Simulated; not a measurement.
Two isomers of C4H7FO: A = `C=C(F)C(C)O`, B = `FC1CCOC1`.

Computed with an electronic-structure code on PBE0-D4/def2-TZVP structures; ΔE is electronic, products minus reactants. CBS: MP2 limit from def2 TZ/QZ plus the TZ coupled-cluster correction, frozen cores. Functionals use def2-TZVPP. Each species was taken in one conformer, which may not be the lowest.

Q: Which is lower in electronic energy at CCSD(T)/CBS, and by how much? (Estimate.)

A: Computed: B, by 24.4 kJ/mol.

Q: Give E(B) − E(A) in kJ/mol with CCSD(T)/def2-TZVPP, PBE0-D4, B2PLYP, HF/def2-TZVPP, ωB97M-V, PBE-D4, r2SCAN-D4. (An estimate is asked.)

A: Computed: CCSD(T)/def2-TZVPP -26.0, PBE0-D4 -35.5, B2PLYP -21.3, HF/def2-TZVPP -26.8, ωB97M-V -27.7, PBE-D4 -25.2, r2SCAN-D4 -24.6. None reverses the order clearly.

Largest T1 diagnostic: 0.011.

From PBE to PBE0 (25 % exact exchange), in def2-TZVPP and without D4, E(B) − E(A) moves by −10.6 kJ/mol.

Wall times of runs on species here (13 atoms): PBE0-D4/def2-TZVPP single point (2 runs), 3.7 to 5 s each; CCSD(T)/def2-TZVPP single point (2 runs), 7.5 to 7.7 min each. They ran on 4 threads of AMD EPYC 7R43 or Arm Neoverse V1. The hosts were shared with other jobs. The program was a development build.
